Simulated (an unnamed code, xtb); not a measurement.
PBE-D3(BJ) against CCSD(T) for AlH3, multiplicity 1. Each level is taken at its own relaxed geometries (xtb for GFN1-xTB; the unnamed code for the rest; where no basis is named, def2-TZVP; correlated levels with the program's default frozen cores; DFT functionals carry a dispersion term only where D3 is named; B3LYP without a tag has the VWN-RPA local term).

The structure compared is the lowest at CCSD(T) among those that both levels reach and that pass the checks made (modes over 15 cm⁻¹, clear bonding, no singlet with degenerate open orbitals and, where defined, T1 under 0.022 for singlets or 0.03 for open shells and <S²> within 0.1 of the pure value). Its geometry at PBE-D3(BJ):

```xyz
4

Al     0.0001     0.0000    -0.0001
H      0.6674    -0.4351     1.3824
H     -0.3570     1.5322    -0.2662
H     -0.3106    -1.0971    -1.1161
```
Charge 0, spin multiplicity 1.

| quantity | GFN1-xTB | B3LYP/6-31G* | HF/6-31G* | HF | PBE-D3(BJ) | B3LYP (VWN5)-D3(BJ) | MP2 | CCSD(T) |
|---|---|---|---|---|---|---|---|---|
| mean Al–H bond (Å) | 1.536 | 1.589 | 1.584 | 1.578 | 1.596 | 1.581 | 1.577 | ___ |
| highest mode (cm⁻¹) | 1783 | 1946 | 2033 | 2011 | 1884 | 1939 | 1993 | ___ |
| harmonic zero-point energy (kcal/mol) | 10.74 | 11.58 | 12.21 | 12.10 | 11.22 | 11.61 | 11.94 | ___ |

Q: Estimate the withheld CCSD(T) values from the levels shown.

A: 
- mean Al–H bond (Å), CCSD(T): 1.581
- highest mode (cm⁻¹), CCSD(T): 1962
- harmonic zero-point energy (kcal/mol), CCSD(T): 11.73

PBE-D3(BJ) − CCSD(T): mean Al–H bond (Å) +0.015; highest mode (cm⁻¹) -78; harmonic zero-point energy (kcal/mol) -0.51.

The ab initio and DFT runs are restricted. Only some starts were tried; other isomers or loose complexes may lie lower. Modes are matched by rank, not by symmetry. 

CCSD(T) is a level with limits of its own, so these are differences from it and not errors. Differences are taken before rounding.
Bonds are judged by distance (1.2 times the sum of covalent radii, 1.32 for bridging hydrogen, 1.5 where pieces are held stiffly; atoms across a flat four-ring of two O, N, S or halogen bridges, and doubly bridged s-block atoms, are not joined).
